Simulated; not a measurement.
# A rate constant, worked out

An elementary step of CH₄OSi, closed shell (CH₂OSi ([O][CH][SiH]) + H₂ → CH₄OSi ([OH][CH][SiH2]); H–Si, H–H broken or loosened, H–O, Si–H formed or tightened). The start structure is the reactant molecule, and the electronic barrier above it is 0.233 eV by CCSD(T) at an estimated basis limit (MP2 extrapolated from triple and quadruple zeta, plus CCSD(T) − MP2 in triple zeta). Program: an electronic-structure code. Basis: def2-TZVPP and def2-QZVPP. Cores are frozen in the correlated methods. Extrapolation: Hartree–Fock as exp(−7.88 √X), correlation as X^−2.97. Harmonic wavenumbers at PBE0-D4/def2-TZVP, in cm⁻¹:

Start: 142, 277, 452, 524, 564, 663, 800, 845, 945, 1377, 1444, 1756, 2100, 2776, 3276.

Saddle: 672i, 342, 501, 547, 623, 741, 957, 1012, 1128, 1330, 1524, 1634, 2062, 2463, 2965.

(1) Work out the transition-state-theory rate constant at 400 K from these numbers alone (harmonic vibrations; rotation, path degeneracy and anharmonicity left out), and the Wigner tunnelling factor. Use 1 cm⁻¹ = 1.2398 × 10⁻⁴ eV and k_B = 8.617 × 10⁻⁵ eV/K.

The T1 diagnostic stays at or below 0.021. The restricted Hartree–Fock reference is unstable towards an unrestricted one at one or more of these structures.

Results:

(1) Zero-point energies, half the sums: start 17941/2 cm⁻¹ = 1.1122 eV; saddle, real modes only, 17829/2 cm⁻¹ = 1.1053 eV.
Barrier with zero-point energy: 0.233 + 1.1053 − 1.1122 = 0.2261 eV.
k_BT = 0.03447 eV, so the barrier is 6.56 k_BT.
Vibrational partition functions from the zero-point level, ln q = −Σ ln(1 − exp(−hν/k_BT)): start 2.155, saddle 0.954.
k = (k_BT/h) exp(ln q‡ − ln q) exp(−E0/k_BT), with log₁₀(k_BT/h in s⁻¹) = 12.92: log₁₀ k = 12.92 + (-1.201 − 6.56)/2.3026 = 9.55, so k ≈ 4 × 10^(9) s⁻¹.
Wigner factor: 1 + (hν‡/k_BT)²/24 = 1 + (2.42)²/24 = 1.24. A change of 1 kcal/mol (0.043 eV) in the barrier would change k by a factor of 3.5 at this temperature.

Labels in which every atom is bracketed show which atoms are joined, not bond orders.

For scale, one of the runs: CCSD(T)/def2-TZVPP, 160 basis functions, launched by `dft run in.yaml --threads 2 --pin off --events-out ev --progress --plain --max-ram 4352MiB`. Hardware: 2 CPU threads, shared host. Wall time 20 s; peak host memory 1.2 GiB.
